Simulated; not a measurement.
Spin states of [C2H]+, started from a rough xTB geometry. Each multiplicity (1, 3) was relaxed separately, from its own frozen-core CCSD(T)/6-31G geometry; that of the singlet:

```xyz
3

C      1.3170     0.1169     0.0493
C     -0.1101    -0.0098    -0.0041
H     -1.2068    -0.1072    -0.0452
```

Charge 1. Energies are electronic, without zero-point terms. Only these multiplicities were tried. The multiplicity alone is fixed; the spatial state is the one that the search reached.

Task: Give the order of the spin states from frozen-core full CI/6-31G (restricted for the singlet, unrestricted otherwise).

Result: Triplet < singlet. The triplet lies lowest; the singlet follows 24.1 kcal/mol above it.

| state | ΔE (kcal/mol) | <S²> of the reference | point group | bonding | Hessian |
|---|---|---|---|---|---|
| singlet | 24.1 | 0.00 | Cs | same bonds | minimum |
| triplet | 0.0 | 2.35 | C∞v | same bonds | minimum |

- singlet: Bonds (Å): C1–C2 1.343, C2–H3 1.104; angles (°): C1–C2–H3 132.1.
- triplet: Bonds (Å): C1–C2 1.291, C2–H3 1.092; angles (°): C1–C2–H3 180.0.

Full CI is exact only within this basis and frozen core, and gives the lowest state of the symmetry of its starting determinant.
